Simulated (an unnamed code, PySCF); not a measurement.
Species: C4H9, charge 0, multiplicity 2. It need not be the lowest isomer of its formula. 
Coordinates optimised at B3LYP-D3(BJ)/def2-TZVP (unnamed code):
```xyz
13

C      0.6387     1.8934     0.0020
C      0.7076     0.4108    -0.0009
C     -0.6787    -0.2722     0.0001
C     -0.5782    -1.7946    -0.0010
H     -1.5667    -2.2577     0.0002
H      0.5111     2.4413     0.9261
H      0.5660     2.4496    -0.9230
H     -0.0403    -2.1538     0.8796
H     -0.0430    -2.1527    -0.8837
H      1.2583     0.0602    -0.8800
H      1.2586     0.0572     0.8775
H     -1.2414     0.0662    -0.8742
H     -1.2393     0.0649     0.8764
```
Charge 0, spin multiplicity 2.

Total electronic energies in hartree. Valence correlation only, unless marked. UHF or UKS for open shells. Spin-orbit coupling is left out. No relativistic terms. 

```csv
level,program,energy (Eh)
HF/6-31G*,unnamed code,-156.66585
HF/cc-pVDZ,unnamed code,…
HF-D3(BJ)/def2-TZVPD,PySCF + dftd3,-156.78973
RI-HF/aug-cc-pVTZ,unnamed code,-156.72403
PBE/def2-TZVPD,unnamed code,-157.60437
PBE-D3(BJ)/def2-TZVPD,unnamed code + dftd3,-157.61268
r2SCAN-D3(BJ)/def2-TZVPD,unnamed code + dftd3,-157.73914
B3LYP-D4/def2-TZVPD,unnamed code + dftd4,-157.86062
PBE0/STO-3G,unnamed code,…
PBE0/6-31G*,unnamed code,-157.58058
TPSSh-D3(BJ)/def2-TZVPD,PySCF + dftd3,-157.86648
r2SCANh-D4/def2-TZVPD,unnamed code + dftd4,-157.73473
M06-2X/def2-TZVPD,PySCF,…
HSE06/def2-TZVPD,unnamed code,-157.62819
CAM-B3LYP-D3(BJ)/def2-TZVPD,unnamed code + dftd3,-157.74738
wB97M-V/def2-TZVPD,unnamed code,-157.73294
B2GP-PLYP-D4/def2-TZVPD,unnamed code + dftd4,-157.64351
B2PLYP-D4/def2-TZVPD,unnamed code + dftd4,-157.67824
MP2/aug-cc-pVDZ,unnamed code,-157.25947
SCS-MP2/6-31G,unnamed code,-156.95804
SCS-MP2/6-31G*,unnamed code,-157.16563
SCS-MP2/cc-pVDZ,unnamed code,-157.23517
```

### Question
Some entries are withheld; supply them.

### Answer

- HF/cc-pVDZ, energy (Eh): -156.67842
- PBE0/STO-3G, energy (Eh): -155.71437
- M06-2X/def2-TZVPD, energy (Eh): -157.74892
